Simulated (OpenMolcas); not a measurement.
# A workflow on [PH2]− (phosphanide)

Aim: a single-point energy (UHF/6-31G), then the energy (CASSCF(2,2)/6-31G), then the energy (CASPT2(2,2)/6-31G), then a single-point energy (SC-NEVPT2(2,2)/6-31G), then a single-point energy (MRCI(2,2)/6-31G) of [PH2]− (phosphanide). 

The calculation is run with OpenMolcas 26.06.

### Step 1. The system as given

The species is [PH2]− (3 atoms), meant as a singlet with charge -1. SMILES: `[PH2-]`. The P1–H3 distance was set to 3.363 Å, away from the relaxed value. At this shape a bond of the SMILES string is far longer than usual.

Bond lengths: P1–H2 1.345 Å.

### Step 2. A single-point energy at UHF/6-31G (run 1)

coord.xyz reads:

```xyz
3

P      2.154066     0.311031     1.227904
H      1.760736     1.594831     1.147984
H     -0.604500    -0.696650    -0.410180
```

step1.input reads:

```
&GATEWAY
 BASLIB
 $CurrDir
 COORD
 coord.xyz
 BASIS
 6-31G
 GROUP
 NoSym

&SEWARD

&SCF
 UHF
 CHARGE
 -1
 SCRAMBLE
 0.25
 PRORBITALS
 1 1
```

The basis set 6-31G is read from a file made from the Basis Set Exchange's data (not shown).

The run is started by

```bash
$ export MOLCAS_MEM=1860
$ pymolcas step1.input > step1.log
```

Standard output:

```text
--- Start Module: gateway ---
[...]
--- Stop Module: gateway /rc=_RC_ALL_IS_WELL_ ---
--- Start Module: seward ---
[...]
      Basis functions           17
--- Stop Module: seward /rc=_RC_ALL_IS_WELL_ ---
--- Start Module: scf ---
[...]
       Convergence after  38 Iterations
[...]
::    Total SCF energy                               -341.7185747710
[...]
      Total spin, S                                     0.5997079037
[...]
      Total electronic charge=   18.000000
      Total            charge=   -1.000000
[...]
      Dipole Moment (debye):
      Origin of the operator (angstrom)=    2.0578    0.3195    1.1754
                   X= -3.4428E-01               Y=  8.3741E-01               Z= -1.0077E-01           Total=  9.1100E-01
      Center of Charge (angstrom)
[...]
--- Stop Module: scf /rc=_RC_ALL_IS_WELL_ ---
[...]
```

Wall time 1.9 s (1 thread of Arm Neoverse V2, shared host); peak memory 0.37 GiB.

### Step 3. A single-point energy at CASSCF(2,2)/6-31G (run 2)

coord.xyz is that of step 2.

step2.inp reads:

```
* H2P CASSCF

&GATEWAY
 BasLib = $CurrDir
 Coord = coord.xyz
 Basis = 6-31G
 Group = NoSym

&SEWARD

&RASSCF
 FileOrb = $CurrDir/step1.UnaOrb
 Spin = 1
 Nactel = 2 0 0
 Inactive = 8
 Ras2 = 2
 OrbListing = Nothing
 OrbAppear = Compact
```

The basis set 6-31G is read from a file made from the Basis Set Exchange's data (not shown).

The run is started by

```bash
$ export MOLCAS_MEM=1860
$ pymolcas step2.inp > step2.log
```

Standard output:

```text
--- Start Module: gateway ---
[...]
--- Stop Module: gateway /rc=_RC_ALL_IS_WELL_ ---
--- Start Module: seward ---
[...]
      Basis functions           17
--- Stop Module: seward /rc=_RC_ALL_IS_WELL_ ---
--- Start Module: rasscf ---
[...]
      Number of active orbitals                  2
[...]
      Spin quantum number                      0.0
[...]
      Active orbitals                            2
[...]
      Number of CSFs                             3
[...]
      Number of root(s) required                 1
[...]
      Convergence after 14 iterations
[...]
      printout of CI-coefficients larger than  0.05 for root  1
      energy=    -341.723068
      conf/sym  11     Coeff  Weight
             1  20  -0.84593 0.71560
             3  02   0.53329 0.28440
      Natural orbitals and occupation numbers for root  1
      sym 1:   1.431200   0.568800
      ************************************************************************************************************************
      *                                                    Final results                                                     *
[...]
::    RASSCF root number  1 Total energy:   -341.72306810
[...]
      Total electronic charge=   18.000000
      Total            charge=   -1.000000
[...]
      Dipole Moment (debye):
      Origin of the operator (angstrom)=    2.0578    0.3195    1.1754
                   X=  1.6631E-01               Y=  1.0284E+00               Z=  2.0291E-01           Total=  1.0614E+00
      Center of Charge (angstrom)
[...]
--- Stop Module: rasscf /rc=_RC_ALL_IS_WELL_ ---
[...]
```

Run time: 1.4 s. Hardware: 1 thread of Arm Neoverse V2, shared host; peak memory 0.37 GiB.

### Step 4. The energy at CASPT2(2,2)/6-31G (run 3)

coord.xyz is that of step 3.

step3.inp reads:

```
&gateway
 baslib=$CurrDir
 coord=coord.xyz
 basis=6-31G
 group=NoSym

&seward

&rasscf
 fileorb=$CurrDir/step2.RasOrb
 spin=1
 nactel=2 0 0
 inactive=8
 ras2=2
 orblisting=Nothing
 orbappear=Compact

&caspt2
 imaginary=0.1
 frozen=5
```

The basis set 6-31G is read from a file made from the Basis Set Exchange's data (not shown).

The run is started by

```bash
$ export MOLCAS_MEM=1860
$ pymolcas step3.inp > step3.log
```

Standard output:

```text
--- Start Module: gateway ---
[...]
--- Stop Module: gateway /rc=_RC_ALL_IS_WELL_ ---
[...]
      Basis functions           17
[...]
--- Start Module: rasscf ---
[...]
      Number of active orbitals                  2
[...]
      Spin quantum number                      0.0
[...]
      Active orbitals                            2
[...]
      Number of CSFs                             3
[...]
      Number of root(s) required                 1
[...]
      Convergence after  4 iterations
[...]
      printout of CI-coefficients larger than  0.05 for root  1
      energy=    -341.723068
      conf/sym  11     Coeff  Weight
             1  20  -0.84593 0.71560
             3  02   0.53329 0.28440
      Natural orbitals and occupation numbers for root  1
      sym 1:   1.431201   0.568799
      ************************************************************************************************************************
      *                                                    Final results                                                     *
[...]
::    RASSCF root number  1 Total energy:   -341.72306810
[...]
      Total electronic charge=   18.000000
      Total            charge=   -1.000000
[...]
      Dipole Moment (debye):
      Origin of the operator (angstrom)=    2.0578    0.3195    1.1754
                   X=  1.6634E-01               Y=  1.0284E+00               Z=  2.0293E-01           Total=  1.0614E+00
      Center of Charge (angstrom)
[...]
--- Stop Module: rasscf /rc=_RC_ALL_IS_WELL_ ---
--- Start Module: caspt2 ---
[...]
 ###    WARNING: User changed nr of frozen orbitals.                         ###
 ###############################################################################
[...]
      E2 (Variational):          -0.0410457553
      Total energy:            -341.7641138544
[...]
      Reference weight:           0.97673
[...]
::    CASPT2 Root  1     Total energy:   -341.76411385
[...]
--- Stop Module: caspt2 /rc=_RC_ALL_IS_WELL_ ---
[...]
```

It took 1.4 s on 1 thread of Arm Neoverse V2, shared host; peak memory 0.37 GiB.

### Step 5. A single-point energy at SC-NEVPT2(2,2)/6-31G (run 4)

coord.xyz is that of step 4.

step4.input reads:

```
&GATEWAY
BasLib=$CurrDir
Coord=coord.xyz
Basis=6-31G
Group=NoSym
&SEWARD
&RASSCF
FileOrb=$CurrDir/step2.RasOrb
Spin=1
Nactel=2 0 0
Inactive=8
Ras2=2
OrbListing=Nothing
OrbAppear=Compact
&CASPT2
SC-NEVPT2
Frozen=5
```

The basis set 6-31G is read from a file made from the Basis Set Exchange's data (not shown).

The run is started by

```bash
$ export MOLCAS_MEM=1860
$ pymolcas step4.input > step4.log
```

Standard output:

```text
--- Start Module: gateway ---
[...]
--- Stop Module: gateway /rc=_RC_ALL_IS_WELL_ ---
[...]
      Basis functions           17
[...]
--- Start Module: rasscf ---
[...]
      Number of active orbitals                  2
[...]
      Spin quantum number                      0.0
[...]
      Active orbitals                            2
[...]
      Number of CSFs                             3
[...]
      Number of root(s) required                 1
[...]
      Convergence after  4 iterations
[...]
      printout of CI-coefficients larger than  0.05 for root  1
      energy=    -341.723068
      conf/sym  11     Coeff  Weight
             1  20  -0.84593 0.71560
             3  02   0.53329 0.28440
      Natural orbitals and occupation numbers for root  1
      sym 1:   1.431201   0.568799
      ************************************************************************************************************************
      *                                                    Final results                                                     *
[...]
::    RASSCF root number  1 Total energy:   -341.72306810
[...]
      Total electronic charge=   18.000000
      Total            charge=   -1.000000
[...]
      Dipole Moment (debye):
      Origin of the operator (angstrom)=    2.0578    0.3195    1.1754
                   X=  1.6634E-01               Y=  1.0284E+00               Z=  2.0293E-01           Total=  1.0614E+00
      Center of Charge (angstrom)
[...]
--- Stop Module: rasscf /rc=_RC_ALL_IS_WELL_ ---
--- Start Module: caspt2 ---
[...]
 ###    WARNING: User changed nr of frozen orbitals.                         ###
 ###############################################################################
[...]
      E2 (Variational):          -0.0405129293
[...]
      E2 (Variational):          -0.0405052551
      Total energy:            -341.7635733543
[...]
      Reference weight:           0.97761
[...]
::    SC-NEVPT2 Root  1     Total energy:   -341.76357335
[...]
--- Stop Module: caspt2 /rc=_RC_ALL_IS_WELL_ ---
[...]
```

It took 1.4 s on 1 thread of Arm Neoverse V2, shared host; peak memory 0.37 GiB.

### Step 6. The energy at MRCI(2,2)/6-31G (run 5)

coord.xyz is that of step 5.

step5.input reads:

```
&GATEWAY
BasLib=$CurrDir
Coord=coord.xyz
Basis=6-31G
Group=NoSym
&SEWARD
&RASSCF
FileOrb=$CurrDir/step2.RasOrb
Spin=1
Nactel=2 0 0
Inactive=8
Ras2=2
OrbListing=Nothing
OrbAppear=Compact
&MOTRA
LumOrb
Frozen=5
&GUGA
Electrons=8
Spin=1
Inactive=3
Active=2
CIAll=1
&MRCI
SDCI
```

The basis set 6-31G is read from a file made from the Basis Set Exchange's data (not shown).

The run is started by

```bash
$ export MOLCAS_MEM=1860
$ pymolcas step5.input > step5.log
```

Standard output:

```text
--- Start Module: gateway ---
[...]
--- Stop Module: gateway /rc=_RC_ALL_IS_WELL_ ---
[...]
      Basis functions           17
[...]
      Number of active orbitals                  2
[...]
      Spin quantum number                      0.0
[...]
      Active orbitals                            2
[...]
      Number of CSFs                             3
[...]
      Number of root(s) required                 1
[...]
      Convergence after  4 iterations
[...]
      printout of CI-coefficients larger than  0.05 for root  1
      energy=    -341.723068
      conf/sym  11     Coeff  Weight
             1  20  -0.84593 0.71560
             3  02   0.53329 0.28440
      Natural orbitals and occupation numbers for root  1
      sym 1:   1.431201   0.568799
      ************************************************************************************************************************
      *                                                    Final results                                                     *
[...]
::    RASSCF root number  1 Total energy:   -341.72306810
[...]
      Dipole Moment (debye):
      Origin of the operator (angstrom)=    2.0578    0.3195    1.1754
                   X=  1.6634E-01               Y=  1.0284E+00               Z=  2.0293E-01           Total=  1.0614E+00
      Center of Charge (angstrom)
[...]
      *** WARNING: Default frozen orbitals is overwritten by user input.
      *** Default values:   5
[...]
--- Start Module: guga ---
[...]
--- Stop Module: guga /rc=_RC_ALL_IS_WELL_ ---
--- Start Module: mrci ---
[...]
       (But an ACPF correction will be computed)
       USE THE DEFAULT ACPF G-VALUE GFAC=  0.25000000000000000
[...]
                      CI ENERGY:  -341.77469493
[...]
                ACPF CORRECTION:    -0.00150302
[...]
      Total electronic charge=   18.000000
      Total            charge=   -1.000000
[...]
     ACPF CORRECTION:     -0.00150302
[...]
  CI State   1     Total energy:   -341.77469493     QDav:     -0.00202366     QACPF:     -0.00150302
[...]
--- Stop Module: mrci /rc=_RC_ALL_IS_WELL_ ---
[...]
```

Wall time 1.4 s (1 thread of Arm Neoverse V2, shared host); peak memory 0.37 GiB.

### Step 7. Results

| quantity | value |
| --- | --- |
| run 1, UHF/6-31G: total energy | -341.71857 Eh |
| run 1, UHF/6-31G: HOMO energy | -0.31 eV |
| run 1, UHF/6-31G: LUMO energy | 6.72 eV |
| run 1, UHF/6-31G: HOMO–LUMO gap (to an unbound level, set by the basis) | 7.04 eV |
| run 1, UHF/6-31G: ⟨S²⟩ | 0.959 |
| run 2, CASSCF(2,2)/6-31G: total energy | -341.72307 Eh |
| run 3, CASPT2(2,2)/6-31G: total energy | -341.76411 Eh |
| run 4, SC-NEVPT2(2,2)/6-31G: total energy | -341.76357 Eh |
| run 5, MRCI(2,2)/6-31G: total energy | -341.77469 Eh |

**Reading.** ⟨S²⟩ (run 1, UHF/6-31G) is 0.96 where a pure singlet has 0.00: the reference is spin-contaminated. Mulliken charges (run 2, CASSCF(2,2)/6-31G) run from -0.74 on P1 to -0.06 on H3; they depend strongly on the basis. Mulliken charges (run 3, CASPT2(2,2)/6-31G) of the CASSCF density run from -0.74 on P1 to -0.06 on H3. Mulliken charges (run 4, SC-NEVPT2(2,2)/6-31G) of the CASSCF density run from -0.74 on P1 to -0.06 on H3.
